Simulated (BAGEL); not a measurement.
**triplet C2H2FOS+: levels of theory compared**

Wanted: a comparison of 4 runs (UHF/STO-3G, UHF/3-21G, ROHF/6-31G*, UHF/6-31G*) of triplet C2H2FOS+. 

The calculation is run with BAGEL 1.2.2.

7 further runs of the same task are left out: 7 set aside as unsound or not needed.

### Step 1. The molecule

C2H2FOS+: 7 atoms, total charge +1, spin state triplet. SMILES of the parent species: `[O+]#CSCF`. The coordinates come from a GFN2-xTB relaxation. This is one conformer, not always the lowest. That shape belongs to the parent species and isn't relaxed for this state.

Bond lengths: O1–C2 1.131 Å, C2–S3 1.603 Å, S3–C4 1.945 Å, C4–F5 1.315 Å, C4–H6 1.095 Å, C4–H7 1.095 Å. Angles: O1–C2–S3 176.4°, C2–S3–C4 100.3°, S3–C4–F5 104.3°, S3–C4–H6 107.8°, S3–C4–H7 107.9°, F5–C4–H6 110.4°, F5–C4–H7 110.4°, H6–C4–H7 115.5°.

### Step 2. A single-point energy at UHF/STO-3G (density fitting with qzvpp-jkfit) (run 1)

Input file calc.json:

```json
{ "bagel": [

{
  "title": "molecule",
  "basis": "sto-3g",
  "df_basis": "qzvpp-jkfit",
  "angstrom": true,
  "geometry": [
    { "atom": "O", "xyz": [    1.153380,   -2.061240,    1.320330 ] },
    { "atom": "C", "xyz": [    0.313410,   -1.527110,    0.783540 ] },
    { "atom": "S", "xyz": [   -0.933810,   -0.852070,    0.037060 ] },
    { "atom": "C", "xyz": [   -0.163870,    0.869330,   -0.439380 ] },
    { "atom": "F", "xyz": [   -1.126730,    1.487850,   -1.086250 ] },
    { "atom": "H", "xyz": [    0.072350,    1.398170,    0.489870 ] },
    { "atom": "H", "xyz": [    0.685270,    0.685070,   -1.105170 ] }
  ]
},
{
  "title": "uhf",
  "charge": 1,
  "nopen": 2
},
{
  "title": "print",
  "file": "orbitals.molden",
  "orbitals": true
}

]}
```

Command:

```bash
$ BAGEL_NUM_THREADS=1 BAGEL calc.json > calc.out
```

The log of the run:

```text
* using 1 threads per process

  ===============================================================
  ===============================================================

  *** Geometry ***

  { "atom" : "O", "xyz" : [      2.179572,     -3.895179,      2.495062 ] },
  { "atom" : "C", "xyz" : [      0.592259,     -2.885820,      1.480676 ] },
  { "atom" : "S", "xyz" : [     -1.764645,     -1.610179,      0.070033 ] },
  { "atom" : "C", "xyz" : [     -0.309669,      1.642796,     -0.830308 ] },
  { "atom" : "F", "xyz" : [     -2.129211,      2.811629,     -2.052715 ] },
  { "atom" : "H", "xyz" : [      0.136722,      2.642158,      0.925720 ] },
  { "atom" : "H", "xyz" : [      1.294973,      1.294595,     -2.088469 ] },

  Number of auxiliary basis functions:      468

  Since a DF basis is specified, we compute 2- and 3-index integrals:
    o Being stored without compression. Storage requirement is 0.004 GB

  Number of basis functions:       31
  Number of electrons      :       47

    * METHOD: MOLECULE                             0.16

  *** Open-shell HF ***

  === Nuclear Repulsion ===
   207.3863088261

      * DIIS with orbital gradients will be used.

  === UHF iteration (sto-3g) ===
      0       -640.41705412          0.04815732           0.04
      1       -640.53553031          0.03518352           0.04
      2       -640.58653185          0.02319307           0.04
      3       -640.62127595          0.00261919           0.06
      4       -640.62456245          0.00123963           0.04
      5       -640.62666868          0.00079785           0.04
      6       -640.62814538          0.00056774           0.04
      7       -640.62943216          0.00039713           0.04
      8       -640.63027825          0.00022071           0.05
      9       -640.63045902          0.00009571           0.04
[... 16 lines of this table left out ...]
     26       -640.63047832          0.00000002           0.05
     27       -640.63047832          0.00000002           0.05
     28       -640.63047832          0.00000001           0.05
     29       -640.63047832          0.00000001           0.05
    * SCF iteration converged.

    * S^2 (UHF) is 2.1447

    * Permanent dipole moment:
           (    0.086044,     0.091671,    -0.026480) a.u.

    * METHOD: UHF                                  1.46

    * METHOD: PRINT                                0.00

  ===============================================================
```

Run time: 1.8 s. Hardware: 1 thread of Arm Neoverse V1, shared host.

### Step 3. A single-point energy at UHF/3-21G (density fitting with qzvpp-jkfit) (run 2)

Input file job.json:

```json
{ "bagel": [

{
  "title": "molecule",
  "basis": "3-21g",
  "df_basis": "qzvpp-jkfit",
  "angstrom": true,
  "geometry": [
    { "atom": "O", "xyz": [    1.153380,   -2.061240,    1.320330 ] },
    { "atom": "C", "xyz": [    0.313410,   -1.527110,    0.783540 ] },
    { "atom": "S", "xyz": [   -0.933810,   -0.852070,    0.037060 ] },
    { "atom": "C", "xyz": [   -0.163870,    0.869330,   -0.439380 ] },
    { "atom": "F", "xyz": [   -1.126730,    1.487850,   -1.086250 ] },
    { "atom": "H", "xyz": [    0.072350,    1.398170,    0.489870 ] },
    { "atom": "H", "xyz": [    0.685270,    0.685070,   -1.105170 ] }
  ]
},
{ "title": "uhf", "charge": 1, "nopen": 2 },
{ "title": "print", "file": "orbitals.molden", "orbitals": true }

]}
```

Command:

```bash
$ BAGEL_NUM_THREADS=1 BAGEL job.json > job.out
```

The log of the run:

```text
* using 1 threads per process

  ===============================================================
  ===============================================================

  *** Geometry ***

  { "atom" : "O", "xyz" : [      2.179572,     -3.895179,      2.495062 ] },
  { "atom" : "C", "xyz" : [      0.592259,     -2.885820,      1.480676 ] },
  { "atom" : "S", "xyz" : [     -1.764645,     -1.610179,      0.070033 ] },
  { "atom" : "C", "xyz" : [     -0.309669,      1.642796,     -0.830308 ] },
  { "atom" : "F", "xyz" : [     -2.129211,      2.811629,     -2.052715 ] },
  { "atom" : "H", "xyz" : [      0.136722,      2.642158,      0.925720 ] },
  { "atom" : "H", "xyz" : [      1.294973,      1.294595,     -2.088469 ] },

  Number of auxiliary basis functions:      468

  Since a DF basis is specified, we compute 2- and 3-index integrals:
    o Being stored without compression. Storage requirement is 0.011 GB

  Number of basis functions:       53
  Number of electrons      :       47

    * METHOD: MOLECULE                             0.16

  *** Open-shell HF ***

  === Nuclear Repulsion ===
   207.3863088261

      * DIIS with orbital gradients will be used.

  === UHF iteration (3-21g) ===
      0       -644.60214054          0.05605250           0.07
      1       -644.69462399          0.05425923           0.07
      2       -644.74301196          0.04778909           0.07
      3       -644.85287291          0.00351502           0.07
      4       -644.85719490          0.00188357           0.07
      5       -644.86028971          0.00122385           0.07
      6       -644.86221501          0.00068247           0.07
      7       -644.86341604          0.00048945           0.07
      8       -644.86444514          0.00029762           0.07
      9       -644.86476184          0.00021969           0.07
[... 17 lines of this table left out ...]
     27       -644.86503603          0.00000003           0.06
     28       -644.86503603          0.00000002           0.07
     29       -644.86503603          0.00000002           0.07
     30       -644.86503603          0.00000001           0.07
    * SCF iteration converged.

    * S^2 (UHF) is 2.1339

    * Permanent dipole moment:
           (   -0.165115,     0.124494,    -0.140207) a.u.

    * METHOD: UHF                                  2.18

    * METHOD: PRINT                                0.01

  ===============================================================
```

Run time: 2.5 s. Hardware: 1 thread of Arm Neoverse V1, shared host.

Run 3 isn't shown in full; the table further down has it.

### Step 4. A single-point energy at UHF/6-31G(d) (density fitting with qzvpp-jkfit, spherical functions) (run 4)

Input file input.json:

```json
{ "bagel" : [

{
  "title" : "molecule",
  "basis" : "6-31gs.json",
  "df_basis" : "qzvpp-jkfit",
  "angstrom" : true,
  "geometry" : [
    { "atom" : "O", "xyz" : [       1.153380,      -2.061240,       1.320330 ] },
    { "atom" : "C", "xyz" : [       0.313410,      -1.527110,       0.783540 ] },
    { "atom" : "S", "xyz" : [      -0.933810,      -0.852070,       0.037060 ] },
    { "atom" : "C", "xyz" : [      -0.163870,       0.869330,      -0.439380 ] },
    { "atom" : "F", "xyz" : [      -1.126730,       1.487850,      -1.086250 ] },
    { "atom" : "H", "xyz" : [       0.072350,       1.398170,       0.489870 ] },
    { "atom" : "H", "xyz" : [       0.685270,       0.685070,      -1.105170 ] }
  ]
},

{ "title" : "uhf", "charge" : 1, "nopen" : 2 },

{ "title" : "print", "file" : "orbitals.molden", "orbitals" : true }

]}
```

The basis set 6-31G* is read from a file made from the Basis Set Exchange's data (not shown).

Command:

```bash
$ BAGEL_NUM_THREADS=1 BAGEL input.json > input.out
```

The log of the run:

```text
* using 1 threads per process

  ===============================================================
  ===============================================================

  *** Geometry ***

  { "atom" : "O", "xyz" : [      2.179572,     -3.895179,      2.495062 ] },
  { "atom" : "C", "xyz" : [      0.592259,     -2.885820,      1.480676 ] },
  { "atom" : "S", "xyz" : [     -1.764645,     -1.610179,      0.070033 ] },
  { "atom" : "C", "xyz" : [     -0.309669,      1.642796,     -0.830308 ] },
  { "atom" : "F", "xyz" : [     -2.129211,      2.811629,     -2.052715 ] },
  { "atom" : "H", "xyz" : [      0.136722,      2.642158,      0.925720 ] },
  { "atom" : "H", "xyz" : [      1.294973,      1.294595,     -2.088469 ] },

  Number of auxiliary basis functions:      468

  Since a DF basis is specified, we compute 2- and 3-index integrals:
    o Being stored without compression. Storage requirement is 0.023 GB

  Number of basis functions:       78
  Number of electrons      :       47

    * METHOD: MOLECULE                             0.29

  *** Open-shell HF ***

  === Nuclear Repulsion ===
   207.3863088261

      * DIIS with orbital gradients will be used.

  === UHF iteration (6-31gs.json) ===
      0       -647.89127896          0.04923056           0.22
      1       -647.98597916          0.04726789           0.20
      2       -648.05958684          0.03989562           0.17
      3       -648.22519992          0.00276904           0.12
      4       -648.22946896          0.00136043           0.15
      5       -648.23137092          0.00076105           0.15
      6       -648.23246508          0.00043873           0.15
      7       -648.23310333          0.00031816           0.16
      8       -648.23365633          0.00021778           0.22
      9       -648.23406748          0.00016364           0.14
[... 19 lines of this table left out ...]
     29       -648.23448298          0.00000002           0.13
     30       -648.23448298          0.00000001           0.12
     31       -648.23448298          0.00000001           0.13
     32       -648.23448298          0.00000001           0.14
    * SCF iteration converged.

    * S^2 (UHF) is 2.1260

    * Permanent dipole moment:
           (    0.003587,     0.179777,    -0.100788) a.u.

    * METHOD: UHF                                  5.55

    * METHOD: PRINT                                0.03

  ===============================================================
```

Wall time 6.3 s (1 thread of Arm Neoverse V1, shared host); peak memory 0.11 GiB.

### Step 5. All runs side by side

| run | level | energy (Eh) | ⟨S²⟩ | wall time |
| --- | --- | --- | --- | --- |
| 1 | UHF/STO-3G (density fitting with qzvpp-jkfit) | -640.630478 | 2.145 | 1.8 s |
| 2 | UHF/3-21G (density fitting with qzvpp-jkfit) | -644.865036 | 2.134 | 2.5 s |
| 3 | ROHF/6-31G* (density fitting with qzvpp-jkfit, spherical functions) | -648.220096 | 2.000 | 4.2 s |
| 4 | UHF/6-31G* (density fitting with qzvpp-jkfit, spherical functions) | -648.234483 | 2.126 | 6.3 s |

### Step 6. What came out

| quantity | value |
| --- | --- |
| run 4: total energy | -648.23448 Eh |
| run 4: ⟨S²⟩ | 2.126 |

In run 1 the basis is minimal, so the values are rough. Spin contamination of the reference: run 1 ⟨S²⟩ = 2.14, run 2 ⟨S²⟩ = 2.13, run 4 ⟨S²⟩ = 2.13. All runs together took 15 s, the longest 6.3 s.
